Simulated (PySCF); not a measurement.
Identify the unknown among the candidates.

All candidates are C6H10.

| technique | computed result |
| --- | --- |
| Rotational structure | rotational constants A, B, C: 7.403, 1.816, 1.573 GHz [GFN2-xTB] |
| Dipole | 0.73 D [PBE0/pcSseg-1] |
| 13C NMR | chemical shifts (computed TMS as zero) by class: 89.8 (1 C), 75.3 (1 C), 35.5 (1 C), 26.5 (1 C), 21.8 (1 C), 16.9 (1 C) ppm [GIAO PBE0/pcSseg-1] |
| 1H NMR | chemical shifts (computed TMS as zero) by class: 2.34 (2 H), 1.58 (2 H), 1.37 (2 H), 1.37 (1 H), 1.06 (3 H) ppm [GIAO PBE0/pcSseg-1] |

The electronic properties come from PySCF, for the isolated species, density fitting. Levels stand in brackets. One conformer (not necessarily the lowest) at the GFN2-xTB geometry, without solvent, vibrations or thermal averaging. NMR classes are plain means over equivalent atoms (diastereotopic ones count apart unless rotation or inversion swaps them), as if these changed places fast.

**Question.** Which candidate is it?
A. `C=C1CCCC1`
B. `C=CC=C(C)C`
C. `C=C1CC(C)C1`
D. `C#CCCCC`

**Answer.** D. It is `C#CCCCC`. Numbering: `[CH:1]#[C:2][CH2:3][CH2:4][CH2:5][CH3:6]`. Its formula, C6H10, gives 2 degrees of unsaturation: 0 rings and 2 π bonds in the structure found. 6 carbons fall into 6 classes; from least to most shielded: alkyne carbon [C2] (89.8 ppm), terminal alkyne carbon [C1] (75.3 ppm), chain CH2 carbon [C4] (35.5 ppm), chain CH2 carbon [C5] (26.5 ppm), propargylic carbon [C3] (21.8 ppm), methyl carbon [C6] (16.9 ppm). Hydrogen classes from least to most shielded: 2 H on a propargylic carbon, C3 (2.34 ppm), 2 H on a chain CH2 carbon, C5 (1.58 ppm, a mean of values up to 1.0 ppm apart in this geometry), 2 H on a chain CH2 carbon, C4 (1.37 ppm), 1 H on a terminal alkyne carbon, C1 (1.37 ppm), 3 H on a methyl carbon, C6 (1.06 ppm). The optimised geometry has point group C1 and is an asymmetric top.

The others, at the same levels:
- `C=CC=C(C)C` fails: its computed 13C shifts are 143.8 (1 C), 140.6 (1 C), 134.3 (1 C), 121.6 (1 C), 29.6 (1 C), 20.3 (1 C) ppm, 1H shifts are 6.89 (1 H), 6.14 (1 H), 5.38 (1 H), 5.29 (1 H), 1.87 (3 H), 1.87 (3 H) ppm and rotational constant A is 7.828 GHz (against 7.403 GHz).
- `C=C1CCCC1` fails: it has 4 carbon classes against 6; its computed 13C shifts are 161.2 (1 C), 112.4 (1 C), 36.7 (2 C), 30.7 (2 C) ppm, 1H shifts are 5.37 (2 H), 2.46 (4 H), 1.69 (4 H) ppm and rotational constant A is 6.597 GHz (against 7.403 GHz).
- `C=C1CC(C)C1` fails: it has 5 carbon classes against 6; its computed 13C shifts are 154.2 (1 C), 115.3 (1 C), 39.1 (2 C), 25.1 (1 C), 24.7 (1 C) ppm, 1H shifts are 5.25 (2 H), 2.96 (2 H), 2.30 (1 H), 2.29 (2 H), 1.13 (3 H) ppm and rotational constant A is 8.649 GHz (against 7.403 GHz).

Each candidate is one conformer, not necessarily the lowest. The conformers computed, where there is a choice (atom-mapped SMILES and torsion angles):
- `[CH:1]#[C:2][CH2:3][CH2:4][CH2:5][CH3:6]`: C2–C3–C4–C5 -66°, C3–C4–C5–C6 178°
- `[CH2:1]=[CH:2][CH:3]=[C:4]([CH3:5])[CH3:6]`: C1–C2–C3–C4 180°

The conformers of `C=C1CCCC1` aren't listed.

Timing: 7 timed runs behind this (inputs of 16 atoms) took 15 to 32 s of wall time each (median 21 s), on one thread of Arm Neoverse V1 (where recorded). Some hosts were shared, so the times are rough.
